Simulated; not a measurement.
Input:

Input:
```yaml
crystal:
  periodic: [false, false, false]
  atoms:
    - {symbol: N, position_ang: [0.00456047, 0.00186225, 0.14178543]}
    - {symbol: H, position_ang: [-0.02755881, 0.79955398, -0.50646319]}
    - {symbol: H, position_ang: [-0.00436445, -0.81258975, -0.48603483]}
basis:
  gaussian:
    orbitals: def2-TZVPD
hamiltonian:
  xc: {name: SVWN5}
magnetization: {spin_polarized: true, initial_magnetization: 1}
output: {forces: true}
```

**Question.** Predict the final energy.

**Answer.** -55.41939 Eh (SVWN5/def2-TZVPD). The basis has 55 functions.
